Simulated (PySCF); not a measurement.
# Complexes of phosphonium

Gas-phase complexes of phosphonium (charge +1), each in one structure from a short search with a few starts, optimised by PBE0-D3(BJ)/def2-SVPD; other ways of binding may lie lower. Energies in kcal/mol, PBE0-D3(BJ)/def2-TZVPD, counterpoise-corrected (PySCF): interaction is complex less parts frozen as they stand in it, binding adds what it costs to deform them. Contacts are written partner···phosphonium; electrostatic, Pauli and orbital are terms of the uncorrected same energy, whose rest is dispersion or correlation.

3 other partners are left out, for which the search missed the form known or expected to bind best.

Frequency runs check only 3 of the 8 structures; an imaginary mode is left, so that the point isn't a minimum, in the complex with cyanate (103i cm⁻¹).

**Question.** Order these partners of phosphonium by binding energy, strongest first: silanol, methanol, ethylene, fluoromethane, carbon disulfide, formic acid, isothiocyanic acid, cyanate.

**Answer.** cyanate (-136.9), methanol (-18.7), formic acid (-16.9), silanol (-16.4), fluoromethane (-13.3), isothiocyanic acid (-12.7), ethylene (-9.3), carbon disulfide (-8.7).
```
           partner  contact  distance (Å)  binding  interaction  electrostatic  Pauli  orbital
           cyanate    N···P          1.89   -136.9       -153.8         -216.3  186.0   -122.7
          methanol    O···P          2.54    -18.7        -19.3          -22.5   17.8    -13.3
       formic acid    O···H          1.59    -16.9        -20.2          -25.5   28.0    -21.9
           silanol    O···P          2.58    -16.4        -18.5          -19.9   16.8    -13.7
     fluoromethane    F···P          2.64    -13.3        -13.7          -13.9    7.1     -6.1
isothiocyanic acid    S···P          3.15    -12.7        -14.4          -11.7   10.8    -11.9
          ethylene    C···H          2.23     -9.3        -10.3           -9.0   11.6    -11.8
  carbon disulfide    S···P          3.34     -8.7         -8.9           -3.9    7.9    -10.8
```

Cost: 11 timed runs behind this (inputs of 8 to 11 atoms) took 12 s to 6.7 min of wall time each (median 24 s), on one thread of various Arm Neoverse and Intel Xeon processors. The hosts were shared with other jobs, which can slow a run.
